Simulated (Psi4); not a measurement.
# AlH3O (SMILES [H][Al]([H])[OH]) at SCAN/may-cc-pVTZ (sweep point 7)

What is the vertical singlet–triplet gap of AlH3O at SCAN/may-cc-pVTZ (sweep point 7)? Input form: a Python script.

The results are computed with Psi4 1.11.

## Step 1: The molecule

AlH3O has 5 atoms, charge 0, and is taken as a singlet. SMILES: `[H][Al]([H])[OH]`. Geometry: a GFN2-xTB relaxation, a rough one for these elements and not checked as a minimum.

Bond lengths: Al1–O4 1.636 Å, Al1–H2 1.532 Å, Al1–H3 1.531 Å, O4–H5 0.949 Å. Angles: Al1–O4–H5 179.6°, H2–Al1–O4 120.0°, H3–Al1–O4 120.0°, H2–Al1–H3 120.0°.

## Step 2: A single-point energy at SCAN/may-cc-pVTZ (sweep point 7)

calc.py

```python
import psi4

psi4.set_memory('1600 MB')
psi4.set_num_threads(1)
psi4.set_output_file('alh3o.out', False)

geom = psi4.geometry("""
0 1
Al     0.51357087     0.85249325    -0.20649037
H      3.39957950     0.78845043    -0.41834757
H     -0.90899606     3.34294441    -0.58923550
O     -1.04964838    -1.73860473     0.42832532
H     -1.95450594    -3.24528337     0.78574812
units au
symmetry c1
""")

psi4.set_options(dict(basis='may-cc-pVTZ', puream=True, scf_type='pk', dft_radial_points=99, dft_spherical_points=590))

energy_value = psi4.energy("SCAN", molecule=geom)
print('E =', round(energy_value, 9))
```

Run with:

```sh
$ python calc.py
```

alh3o.out:

```text
[...]
  Running in c1 symmetry.
[...]
  Nuclear repulsion =   53.319648531384388
[...]
  Multiplicity = 1
[...]
  Nalpha       = 12
  Nbeta        = 12
[...]
    Number of basis functions: 114
[...]
   @RKS iter   1:  -319.21424597116567   -2.84440e-01   7.92171e-03 ADIIS/DIIS
[...]
   @RKS iter   8:  -319.50525401232716   -2.63962e-08   2.78628e-07 DIIS
[...]
    Orbital Energies [Eh]
    ---------------------
    Doubly Occupied:
       1A    -55.734696     2A    -18.934874     3A     -4.061511
       4A     -2.602795     5A     -2.594959     6A     -2.592601
       7A     -0.944718     8A     -0.507786     9A     -0.345584
      10A     -0.309477    11A     -0.303406    12A     -0.256087
[...]
  @RKS Final Energy:  -319.50525401232716
   => Energetics <=
    Nuclear Repulsion Energy =             53.3196485313843880
    One-Electron Energy =                -549.0339661155585418
    Two-Electron Energy =                 204.6402606743731667
    DFT Exchange-Correlation Energy =     -28.4311971025261201
    Empirical Dispersion Energy =           0.0000000000000000
    VV10 Nonlocal Energy =                  0.0000000000000000
    Total Energy =                       -319.5052540123271569
[...]
 Multipole Moments:
 ------------------------------------------------------------------------------------
     Multipole            Electronic (a.u.)      Nuclear  (a.u.)        Total (a.u.)
 ------------------------------------------------------------------------------------
 L = 1.  Multiply by 2.5417464519 to convert [e a0] to [Debye]
 Dipole X            :         -0.3120723            0.0632259           -0.2488464
 Dipole Y            :         -0.5169912            0.1018853           -0.4151059
 Dipole Z            :          0.1282277           -0.0305793            0.0976484
 Magnitude           :                                                    0.4937334
[...]
```

On the terminal:

```text
E = -319.505254012
```

Wall time 26 s (1 thread of Intel Xeon Platinum 8488C (Sapphire Rapids), shared host); peak memory 0.84 GiB.

## Step 3: The triplet at the same level

calc.py

```python
import psi4

psi4.set_memory(1600000000)
psi4.set_num_threads(1)
psi4.core.set_output_file('run.log', False)

geom = psi4.geometry("""
0 3
Al     0.51357087     0.85249325    -0.20649037
H      3.39957950     0.78845043    -0.41834757
H     -0.90899606     3.34294441    -0.58923550
O     -1.04964838    -1.73860473     0.42832532
H     -1.95450594    -3.24528337     0.78574812
units au
symmetry c1
""")

psi4.set_options({
    'basis': 'may-cc-pVTZ',
    'reference': 'uks',
    'puream': True,
    'scf_type': 'pk',
    'dft_radial_points': 99,
    'dft_spherical_points': 590,
    'maxiter': 150,
})

e, wfn = psi4.energy('scan', return_wfn=True)
print(f'total energy {e:.8f} hartree = {e * 27.211386:.5f} eV')
```

Run with:

```sh
$ python calc.py
```

run.log:

```text
[...]
  Running in c1 symmetry.
[...]
  Nuclear repulsion =   53.319648531384388
[...]
  Multiplicity = 3
[...]
  Nalpha       = 13
  Nbeta        = 11
[...]
    Number of basis functions: 114
[...]
   @UKS iter   1:  -319.01262647079284   -8.28205e-02   8.03903e-03 ADIIS/DIIS
[...]
   @UKS iter  12:  -319.32271998172462   -7.88299e-09   4.73351e-07 DIIS
[...]
   @S^2 Observed:                2.007741069E+00
[...]
    Orbital Energies [Eh]
    ---------------------
    Alpha Occupied:
       1A    -55.744393     2A    -18.986647     3A     -4.073659
       4A     -2.610218     5A     -2.609830     6A     -2.608141
       7A     -0.992326     8A     -0.545517     9A     -0.420502
      10A     -0.376254    11A     -0.339149    12A     -0.335725
      13A     -0.101671
    Alpha Virtual:
      14A     -0.042521    15A      0.001633    16A      0.014688
      17A      0.024281    18A      0.038579    19A      0.042533
      20A      0.063679    21A      0.098284    22A      0.105183
      23A      0.121880    24A      0.140574    25A      0.188633
[...]
  @UKS Final Energy:  -319.32271998172462
   => Energetics <=
    Nuclear Repulsion Energy =             53.3196485313843880
    One-Electron Energy =                -548.2491213776307859
    Two-Electron Energy =                 203.9311583211408276
    DFT Exchange-Correlation Energy =     -28.3244054566190684
    Empirical Dispersion Energy =           0.0000000000000000
    VV10 Nonlocal Energy =                  0.0000000000000000
    Total Energy =                       -319.3227199817246174
[...]
 Multipole Moments:
 ------------------------------------------------------------------------------------
     Multipole            Electronic (a.u.)      Nuclear  (a.u.)        Total (a.u.)
 ------------------------------------------------------------------------------------
 L = 1.  Multiply by 2.5417464519 to convert [e a0] to [Debye]
 Dipole X            :         -0.4325145            0.0632259           -0.3692886
 Dipole Y            :         -0.7176810            0.1018853           -0.6157957
 Dipole Z            :          0.1767069           -0.0305793            0.1461275
 Magnitude           :                                                    0.7327562
[...]
```

The script printed:

```text
total energy -319.32271998 hartree = -8689.21379 eV
```

Wall time 52 s (1 thread of Intel Xeon Platinum 8488C (Sapphire Rapids), shared host); peak memory 0.83 GiB.

## Step 4: Outcome

Level: SCAN/may-cc-pVTZ (sweep point 7).

```
                                        quantity          value
                           singlet: total energy  -319.50525 Eh
                          singlet: dipole moment         1.25 D
                            singlet: HOMO energy       -6.97 eV
                            singlet: LUMO energy       -1.21 eV
                          singlet: HOMO–LUMO gap        5.76 eV
                           triplet: total energy  -319.32272 Eh
                          triplet: dipole moment         1.86 D
     triplet: HOMO energy (highest over α and β)       -2.77 eV
                                   triplet: ⟨S²⟩          2.008
vertical energy of the triplet above the singlet       4.967 eV
```

In words: At this shape the triplet lies 4.97 eV (479 kJ/mol) above the singlet.
